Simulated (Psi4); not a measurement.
**CH3NaS (SMILES C[S][Na]) at PBE0/cc-pwCVQZ (density fitting, sweep point 8)**

Aim: the energy change on altering one bond length of CH3NaS at PBE0/cc-pwCVQZ (density fitting, sweep point 8), from 2 runs. 

Program for the calculation: Psi4 1.11.

### Step 1. Starting point

The species is CH3NaS (6 atoms), meant as a singlet with charge 0. As SMILES, `C[S][Na]`. The shape is that of a PBE0-D4/def2-TZVP optimisation.

Bond lengths: C1–S2 1.822 Å, S2–Na3 2.478 Å, C1–H4 1.092 Å, C1–H5 1.092 Å, C1–H6 1.092 Å. Angles: C1–S2–Na3 107.5°, S2–C1–H4 108.5°, S2–C1–H5 112.2°, S2–C1–H6 112.2°, H4–C1–H5 107.6°, H4–C1–H6 107.6°, H5–C1–H6 108.6°.

### Step 2. A single-point energy at PBE0/cc-pwCVQZ (density fitting, sweep point 8)

Contents of input.in:

```
memory 1600 MB

molecule {
  0 1
  C     -0.413100     0.331700    -0.391900
  S     -0.168900    -1.222400     0.527100
  Na     2.035300    -1.083000     1.651500
  H     -1.385700     0.292700    -0.886900
  H      0.344900     0.476700    -1.165000
  H     -0.412500     1.204300     0.265200
  symmetry c1
}

set {
  basis cc-pwCVQZ
  puream true
  scf_type df
  dft_radial_points 99
  dft_spherical_points 590
}

energy("pbe0")
```

On the command line:

```sh
$ psi4 -i input.in -o input.out -n 1
```

input.out:

```text
[...]
  Running in c1 symmetry.
[...]
  Nuclear repulsion =  100.027039278188283
[...]
  Multiplicity = 1
[...]
  Nalpha       = 18
  Nbeta        = 18
[...]
    Number of basis functions: 392
[...]
   @DF-RKS iter   1:  -599.89457125724732   -2.98333e-01   1.99530e-03 DIIS/ADIIS
[...]
   @DF-RKS iter   9:  -600.17736502689286   -1.59351e-07   3.23552e-07 DIIS
[...]
    Orbital Energies [Eh]
    ---------------------
    Doubly Occupied:
       1A    -88.919399     2A    -38.574081     3A    -10.200346
       4A     -7.899927     5A     -5.836796     6A     -5.831590
       7A     -5.830202     8A     -2.278136     9A     -1.191187
      10A     -1.190556    11A     -1.188679    12A     -0.720372
      13A     -0.565643    14A     -0.389691    15A     -0.388929
      16A     -0.307602    17A     -0.190262    18A     -0.175757
[...]
  @DF-RKS Final Energy:  -600.17736502689286
   => Energetics <=
    Nuclear Repulsion Energy =            100.0270392781882833
    One-Electron Energy =               -1032.1443973096429545
    Two-Electron Energy =                 367.0597732431717759
    DFT Exchange-Correlation Energy =     -35.1197802386100619
    Empirical Dispersion Energy =           0.0000000000000000
    VV10 Nonlocal Energy =                  0.0000000000000000
    Total Energy =                       -600.1773650268928577
[...]
 Multipole Moments:
 ------------------------------------------------------------------------------------
     Multipole            Electronic (a.u.)      Nuclear  (a.u.)        Total (a.u.)
 ------------------------------------------------------------------------------------
 L = 1.  Multiply by 2.5417464519 to convert [e a0] to [Debye]
 Dipole X            :          6.9965496           -4.2214471            2.7751026
 Dipole Y            :         -4.0025962            4.4087439            0.4061477
 Dipole Z            :          5.8188989           -4.5197558            1.2991430
 Magnitude           :                                                    3.0909421
[...]
```

Run time: 89 s. Hardware: 1 thread of Intel Xeon Platinum 8259CL at 2.50GHz (Skylake/Cascade Lake), shared host; peak memory 1.8 GiB.

### Step 3. The distorted shape

Contents of calc.inp:

```
memory 1.6 GB

molecule {
  0 1
  C      0.364956     0.362899     0.004088
  S      0.609156    -1.191201     0.923088
  Na     2.813356    -1.051801     2.047488
  H     -1.385700     0.292700    -0.886900
  H      1.122956     0.507899    -0.769012
  H      0.365556     1.235499     0.661188
  symmetry c1
}

set globals {
  basis                cc-pwCVQZ
  reference            rks
  puream               true
  scf_type             df
  dft_radial_points    99
  dft_spherical_points 590
}

energy('pbe0')
```

On the command line:

```sh
$ psi4 -i calc.inp -o calc.out -n 1
```

calc.out:

```text
[...]
  Running in c1 symmetry.
[...]
  Nuclear repulsion =   97.582993596831670
[...]
  Multiplicity = 1
[...]
  Nalpha       = 18
  Nbeta        = 18
[...]
    Number of basis functions: 392
[...]
   @DF-RKS iter   1:  -599.63893605154692   -2.44786e-01   2.16383e-03 DIIS/ADIIS
[...]
   @DF-RKS iter  10:  -600.05787923386231   -8.09505e-08   1.72276e-07 DIIS
[...]
    Orbital Energies [Eh]
    ---------------------
    Doubly Occupied:
       1A    -88.941475     2A    -38.591284     3A    -10.257830
       4A     -7.921344     5A     -5.858108     6A     -5.853569
       7A     -5.851258     8A     -2.295072     9A     -1.208038
      10A     -1.207422    11A     -1.205888    12A     -0.718167
      13A     -0.567548    14A     -0.403044    15A     -0.335996
      16A     -0.282604    17A     -0.193607    18A     -0.191481
[...]
  @DF-RKS Final Energy:  -600.05787923386231
   => Energetics <=
    Nuclear Repulsion Energy =             97.5829935968316704
    One-Electron Energy =               -1026.7028319765504421
    Two-Electron Energy =                 364.0462670317044171
    DFT Exchange-Correlation Energy =     -34.9843078858479828
    Empirical Dispersion Energy =           0.0000000000000000
    VV10 Nonlocal Energy =                  0.0000000000000000
    Total Energy =                       -600.0578792338624226
[...]
 Multipole Moments:
 ------------------------------------------------------------------------------------
     Multipole            Electronic (a.u.)      Nuclear  (a.u.)        Total (a.u.)
 ------------------------------------------------------------------------------------
 L = 1.  Multiply by 2.5417464519 to convert [e a0] to [Debye]
 Dipole X            :          8.3485352           -4.9295221            3.4190131
 Dipole Y            :         -4.2930916            4.3803510            0.0872594
 Dipole Z            :          6.6830823           -4.8801273            1.8029549
 Magnitude           :                                                    3.8662529
[...]
```

It took 97 s on 1 thread of Intel Xeon Platinum 8259CL at 2.50GHz (Skylake/Cascade Lake), shared host; peak memory 1.8 GiB.

### Step 4. Results

At PBE0/cc-pwCVQZ (density fitting, sweep point 8):

| quantity | value |
| --- | --- |
| first shape: total energy | -600.17737 Eh |
| first shape: dipole moment | 7.86 D |
| first shape: HOMO energy | -4.78 eV |
| first shape: LUMO energy | -1.62 eV |
| first shape: HOMO–LUMO gap | 3.17 eV |
| distorted shape: total energy | -600.05788 Eh |
| distorted shape: dipole moment | 9.83 D |
| distorted shape: HOMO energy | -5.21 eV |
| distorted shape: LUMO energy | -1.84 eV |
| distorted shape: HOMO–LUMO gap | 3.37 eV |
| energy change with the C1–H4 bond stretched from 1.092 to 1.966 Å | 3.251 eV |

What this shows: One bond (distorted shape) is far stretched, which a spin-restricted single reference describes badly; a broken-symmetry solution may lie lower. With the C1–H4 bond stretched from 1.092 to 1.966 Å the energy rises by 3.25 eV (75 kcal/mol). The first shape isn't relaxed at this level, so the change isn't measured from a minimum. A restricted reference can't describe the breaking bond well at this length.
